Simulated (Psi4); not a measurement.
**wB97X-D/6-311++G(3df,3pd) (density fitting, sweep point 9) run of C4H2 (1,3-butadiyne)**

Aim: the vertical electron affinity of C4H2 (1,3-butadiyne) at wB97X-D/6-311++G(3df,3pd) (density fitting, sweep point 9), from 2 runs. 

The calculation is run with Psi4 1.11.

## (1) The molecule

C4H2: 6 atoms, total charge 0, spin state singlet. As SMILES, `C#CC#C`. The coordinates come from a PBE0-D4/def2-TZVP relaxation.

Bond lengths: C1–C2 1.205 Å, C2–C3 1.364 Å, C3–C4 1.205 Å, C1–H5 1.064 Å, C4–H6 1.064 Å. Angles: C1–C2–C3 180.0°, C2–C3–C4 180.0°, C2–C1–H5 180.0°, C3–C4–H6 180.0°.

## (2) The energy at wB97X-D/6-311++G(3df,3pd) (density fitting, sweep point 9)

The input, job.py:

```python
import psi4

psi4.set_memory('1600 MB')
psi4.set_num_threads(1)
psi4.core.set_output_file('output.dat', False)

geom = psi4.geometry("""
C      1.419140    -1.102190     0.574700
C      0.512970    -0.398530     0.207720
C     -0.513080     0.398350    -0.207780
C     -1.419150     1.102170    -0.574710
H      2.219890    -1.723930     0.898960
H     -2.219770     1.724120    -0.898890
units angstrom
symmetry c1
""")

psi4.set_options({
    'basis': '6-311++G(3df,3pd)',
    'reference': 'rks',
    'puream': True,
    'scf_type': 'df',
    'dft_radial_points': 99,
    'dft_spherical_points': 590,
})

e_tot, wfn = psi4.energy('wb97x-d', molecule=geom, return_wfn=True)
print(f'wb97x-d energy: {e_tot:.10f} Eh')
for k, v in sorted(psi4.core.scalar_variables().items()):
    print(f'{k:45s} {v:18.10f}')
```

Command:

```bash
$ python job.py
```

output.dat (excerpt; [...] marks lines left out):

```text
[...]
  Running in c1 symmetry.
[...]
  Nuclear repulsion =   77.394978153830465
[...]
  Multiplicity = 1
[...]
  Nalpha       = 13
  Nbeta        = 13
[...]
    Number of basis functions: 192
[...]
   @DF-RKS iter   1:  -153.30616755445863   -1.00232e+00   3.06741e-03 ADIIS/DIIS
[...]
   @DF-RKS iter   7:  -153.46909046854137   -4.89347e-08   2.21672e-07 DIIS
[...]
    Orbital Energies [Eh]
    ---------------------
    Doubly Occupied:
       1A    -10.319370     2A    -10.318677     3A    -10.309557
       4A    -10.309541     5A     -0.911604     6A     -0.851618
       7A     -0.730994     8A     -0.633143     9A     -0.609338
      10A     -0.452524    11A     -0.452524    12A     -0.348798
      13A     -0.348798
[...]
  @DF-RKS Final Energy:  -153.46909046854137
   => Energetics <=
    Nuclear Repulsion Energy =             77.3949781538304649
    One-Electron Energy =                -358.1053300118188645
    Two-Electron Energy =                 142.5815972052748464
    DFT Exchange-Correlation Energy =     -15.3396199133266844
    Empirical Dispersion Energy =          -0.0007159025011444
    VV10 Nonlocal Energy =                  0.0000000000000000
    Total Energy =                       -153.4690904685413670
[...]
 Multipole Moments:
 ------------------------------------------------------------------------------------
     Multipole            Electronic (a.u.)      Nuclear  (a.u.)        Total (a.u.)
 ------------------------------------------------------------------------------------
 L = 1.  Multiply by 2.5417464519 to convert [e a0] to [Debye]
 Dipole X            :         -0.0001952            0.0003054            0.0001102
 Dipole Y            :         -0.0000626            0.0000998            0.0000372
 Dipole Z            :          0.0000020           -0.0000018            0.0000002
 Magnitude           :                                                    0.0001163
[...]
```

Standard output:

```text
wb97x-d energy: -153.4690904685 Eh
CURRENT ENERGY                                   -153.4690904685
CURRENT REFERENCE ENERGY                         -153.4690904685
DD SOLVATION ENERGY                                 0.0000000000
DFT FUNCTIONAL TOTAL ENERGY                      -153.4683745660
DFT TOTAL ENERGY                                 -153.4690904685
DFT VV10 ENERGY                                     0.0000000000
DFT XC ENERGY                                     -15.3396199133
DISPERSION CORRECTION ENERGY                       -0.0007159025
GRID ELECTRONS ALPHA                               13.0000000069
GRID ELECTRONS BETA                                13.0000000069
GRID ELECTRONS TOTAL                               26.0000000139
NUCLEAR REPULSION ENERGY                           77.3949781538
ONE-ELECTRON ENERGY                              -358.1053300118
PCM POLARIZATION ENERGY                             0.0000000000
PE ENERGY                                           0.0000000000
SCF ITERATION ENERGY                             -153.4690904685
SCF ITERATIONS                                      7.0000000000
SCF TOTAL ENERGY                                 -153.4690904685
TWO-ELECTRON ENERGY                               142.5815972053
WB97X-D DISPERSION CORRECTION ENERGY               -0.0007159025
XC GRID RADIAL POINTS                              99.0000000000
XC GRID SPHERICAL POINTS                          590.0000000000
XC GRID TOTAL POINTS                           339036.0000000000
```

It took 17 s on 1 thread of Intel Xeon 6975P-C (Granite Rapids), shared host; peak memory 1.4 GiB.

## (3) The doublet anion

The input, calc.py:

```python
import psi4

psi4.set_memory(1600000000)
psi4.set_num_threads(1)
psi4.core.set_output_file('run.log', False)

mol = psi4.geometry("""
-1 2
C      1.419140    -1.102190     0.574700
C      0.512970    -0.398530     0.207720
C     -0.513080     0.398350    -0.207780
C     -1.419150     1.102170    -0.574710
H      2.219890    -1.723930     0.898960
H     -2.219770     1.724120    -0.898890
units angstrom
symmetry c1
""")

psi4.set_options({
    'basis': '6-311++G(3df,3pd)',
    'reference': 'uks',
    'puream': True,
    'scf_type': 'df',
    'dft_radial_points': 99,
    'dft_spherical_points': 590,
    'maxiter': 100,
})

energy_value, wavefunction = psi4.energy("wb97x-d", molecule=mol, return_wfn=True)
print(f'wb97x-d energy: {energy_value:.10f} Eh')
```

Command:

```bash
$ python calc.py
```

run.log (excerpt; [...] marks lines left out):

```text
[...]
  Running in c1 symmetry.
[...]
  Nuclear repulsion =   77.394978153830465
[...]
  Multiplicity = 2
[...]
  Nalpha       = 14
  Nbeta        = 13
[...]
    Number of basis functions: 192
[...]
   @DF-UKS iter   1:  -153.08219075413669   -7.78342e-01   4.12198e-03 DIIS/ADIIS
[...]
   @DF-UKS iter  10:  -153.43063388572705   -8.97070e-07   6.01636e-07 DIIS
[...]
   @S^2 Observed:                7.573667485E-01
[...]
    Orbital Energies [Eh]
    ---------------------
    Alpha Occupied:
       1A    -10.092533     2A    -10.091797     3A    -10.076111
       4A    -10.076084     5A     -0.691946     6A     -0.634411
       7A     -0.512725     8A     -0.419967     9A     -0.391831
      10A     -0.246942    11A     -0.237157    12A     -0.151450
      13A     -0.136177    14A      0.046012
    Alpha Virtual:
      15A      0.140621    16A      0.143240    17A      0.216979
      18A      0.228400    19A      0.236726    20A      0.247083
      21A      0.260422    22A      0.260895    23A      0.270454
      24A      0.278506    25A      0.283646    26A      0.323039
[...]
  @DF-UKS Final Energy:  -153.43063388572705
   => Energetics <=
    Nuclear Repulsion Energy =             77.3949781538304649
    One-Electron Energy =                -363.8013787345860237
    Two-Electron Energy =                 148.4331717553830288
    DFT Exchange-Correlation Energy =     -15.4566891578533951
    Empirical Dispersion Energy =          -0.0007159025011444
    VV10 Nonlocal Energy =                  0.0000000000000000
    Total Energy =                       -153.4306338857270475
[...]
 Multipole Moments:
 ------------------------------------------------------------------------------------
     Multipole            Electronic (a.u.)      Nuclear  (a.u.)        Total (a.u.)
 ------------------------------------------------------------------------------------
 L = 1.  Multiply by 2.5417464519 to convert [e a0] to [Debye]
 Dipole X            :         -0.0002678            0.0003054            0.0000376
 Dipole Y            :         -0.0004224            0.0000998           -0.0003227
 Dipole Z            :         -0.0000469           -0.0000018           -0.0000487
 Magnitude           :                                                    0.0003285
[...]
```

Standard output:

```text
wb97x-d energy: -153.4306338857 Eh
```

It took 32 s on 1 thread of Intel Xeon 6975P-C (Granite Rapids), shared host; peak memory 1.4 GiB.

## (4) Outcome

Level: wB97X-D/6-311++G(3df,3pd) (density fitting, sweep point 9).

| quantity | value |
| --- | --- |
| singlet C4H2: total energy | -153.46909 Eh |
| singlet C4H2: dipole moment | 0.00 D |
| singlet C4H2: HOMO energy | -9.49 eV |
| singlet C4H2: LUMO energy | 0.81 eV |
| singlet C4H2: HOMO–LUMO gap | 10.30 eV |
| singlet C4H2: dispersion energy | -1.88 kJ/mol |
| doublet anion: total energy | -153.43063 Eh |
| doublet anion: HOMO energy (highest over α and β) | 1.25 eV |
| doublet anion: LUMO energy (lowest over α and β) | 3.83 eV |
| doublet anion: dispersion energy | -1.88 kJ/mol |
| doublet anion: ⟨S²⟩ | 0.757 |
| vertical electron affinity (to the doublet anion) | -1.046 eV |

The anion lies 1.05 eV (24 kcal/mol) above the neutral: the electron isn't bound at this level, and such a value depends on the basis. The HOMO (doublet anion) lies at positive energy, 1.25 eV; only total energies tell whether the electron is bound.
